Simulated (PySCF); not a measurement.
## Atomic charges against the basis set

Species: C5H7N.
Atom-mapped SMILES: `[CH3:1][n:2]1[cH:3][cH:4][cH:5][cH:6]1` (hydrogens: H7, H8, H9 on C1; H10 on C3; H11 on C4; H12 on C5; H13 on C6)

PBE0 throughout (PySCF), one geometry, spherical d and f functions. Isolated species at its PBE0-D3(BJ)/def2-SVP geometry, gas phase. Atoms taken as equivalent share a column and are averaged.

Mulliken charges (e):

```tsv
basis	functions	C1	N2	C3/C6	C4/C5	H7/H8/H9	H10/H13	H11/H12
STO-3G	37	-0.144	-0.185	-0.029	-0.124	+0.105	+0.083	+0.077
6-31G	68	-0.305	-0.643	+0.086	-0.241	+0.190	+0.180	+0.163
6-31G*	98	-0.388	-0.391	-0.001	-0.236	+0.196	+0.172	+0.160
def2-SVP	119	+0.067	-0.284	+0.058	-0.078	+0.059	+0.023	+0.017
6-311+G(2d,p)	204	-0.365	+0.252	-0.171	-0.215	+0.155	+0.111	+0.099
def2-TZVP	228	-0.323	+0.058	-0.154	-0.177	+0.142	+0.133	+0.118
```

IAO charges (e):

| basis | functions | C1 | N2 | C3/C6 | C4/C5 | H7/H8/H9 | H10/H13 | H11/H12 |
| --- | --- | --- | --- | --- | --- | --- | --- | --- |
| STO-3G | 37 | -0.313 | -0.049 | -0.116 | -0.195 | +0.150 | +0.134 | +0.134 |
| 6-31G | 68 | -0.332 | -0.056 | -0.133 | -0.220 | +0.160 | +0.153 | +0.153 |
| 6-31G* | 98 | -0.307 | -0.062 | -0.121 | -0.216 | +0.152 | +0.146 | +0.147 |
| def2-SVP | 119 | -0.296 | -0.054 | -0.121 | -0.216 | +0.148 | +0.144 | +0.146 |
| 6-311+G(2d,p) | 204 | -0.316 | -0.060 | -0.131 | -0.227 | +0.157 | +0.155 | +0.156 |
| def2-TZVP | 228 | -0.315 | -0.060 | -0.129 | -0.226 | +0.156 | +0.154 | +0.155 |

Question: Which scheme is steadiest as the basis changes?

Answer: Largest range over the bases for any column: IAO 0.04 e, Mulliken 0.90 e. IAO charges move least and Mulliken charges most, counted in e. Without the minimal STO-3G basis the ranges are IAO 0.04, Mulliken 0.90 e.

Question: How much do the charges still move between the two largest bases, 6-311+G(2d,p) and def2-TZVP?

Answer: At most, over all atoms: Mulliken 0.194 e, IAO 0.002 e.

Question: What do the same runs give for the total energy, the frontier levels and the dipole moment?

Answer: 
```json
{"basis": "STO-3G", "energy (Eh)": "-246.1361", "HOMO (eV)": "-3.98", "LUMO (eV)": "4.27", "μ (D)": "2.25"}
{"basis": "6-31G", "energy (Eh)": "-249.1138", "HOMO (eV)": "-5.76", "LUMO (eV)": "1.47", "μ (D)": "2.22"}
{"basis": "6-31G*", "energy (Eh)": "-249.1768", "HOMO (eV)": "-5.69", "LUMO (eV)": "1.48", "μ (D)": "2.11"}
{"basis": "def2-SVP", "energy (Eh)": "-249.0079", "HOMO (eV)": "-5.94", "LUMO (eV)": "1.13", "μ (D)": "2.24"}
{"basis": "6-311+G(2d,p)", "energy (Eh)": "-249.2497", "HOMO (eV)": "-6.03", "LUMO (eV)": "0.28", "μ (D)": "2.16"}
{"basis": "def2-TZVP", "energy (Eh)": "-249.2713", "HOMO (eV)": "-6.02", "LUMO (eV)": "0.87", "μ (D)": "2.14"}
```

The dipole is fixed by the density alone, so its range of 0.14 D shows that the density itself changes with the basis, not only its division among atoms.

Wall time of the runs with 13 atoms in the input: PBE0/STO-3G NMR shielding, 2.2 s; PBE0/6-31G NMR shielding, 4.3 s; PBE0/6-31G* NMR shielding, 5.9 s; PBE0/def2-SVP NMR shielding, 8.6 s; PBE0/6-311+G(2d,p) NMR shielding, 19 s; PBE0/def2-TZVP NMR shielding, 24 s. They ran on one thread of Arm Neoverse V2. Each time covers all that its run computed. The hosts were shared with other jobs, which can slow a run.
